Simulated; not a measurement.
Reaction: C2H4F2O (2,2-difluoroethanol, SMILES OCC(F)F) → CH3O (SMILES [CH2]O, doublet) + CHF2 (SMILES F[CH]F, doublet) (the C-C bond breaks)
Each species at its own B3LYP-D3(BJ)/def2-TZVP minimum, one conformer.

Total energies in hartree. UHF or UKS for unpaired electrons; spin-orbit terms are left out. Correlated methods leave the cores frozen. No relativity.

```csv
species,HF/cc-pVTZ,CCSD(T)/cc-pVTZ,HF/cc-pVQZ,CCSD(T)/cc-pVQZ,CCSD(T)/cc-pVDZ,CCSDT(Q)/cc-pVDZ
"1: C2H4F2O (2,2-difluoroethanol, SMILES C(O)C(F)F)",-351.93202,-353.06582,-351.96001,-353.17904,-352.69596,-352.69858
"2: CH3O (SMILES [CH2]O, doublet)",-114.46247,-114.88799,-114.47189,-114.92463,-114.76395,-114.76519
"3: CHF2 (SMILES F[CH]F, doublet)",-237.36012,-238.02815,-237.37981,-238.10338,-237.78610,-237.78775
```

### Question
Work out the bond dissociation energy (0 K, harmonic B3LYP-D3(BJ) zero-point energies) in kcal/mol: take Hartree-Fock from cc-pVQZ, extrapolate the CCSD(T) correlation energy as X^-3 (X = 3, 4), and add CCSDT(Q) - CCSD(T) in cc-pVDZ. The further terms named in the bracket sum to -0.00889 hartree. 1 hartree = 627.51 kcal/mol.

### Answer

Species 1: correlation (64·(-1.21903) - 27·(-1.13380))/37 = -1.28122; step -0.00262; E1 = -351.96001 + (-1.28122) + (-0.00262) = -353.24385
Species 2: correlation (64·(-0.45274) - 27·(-0.42552))/37 = -0.47260; step -0.00124; E2 = -114.47189 + (-0.47260) + (-0.00124) = -114.94573
Species 3: correlation (64·(-0.72357) - 27·(-0.66803))/37 = -0.76410; step -0.00165; E3 = -237.37981 + (-0.76410) + (-0.00165) = -238.14556
-1·E1 +1·E2 +1·E3 -0.00889 = 0.14367 hartree = 90.2 kcal/mol.
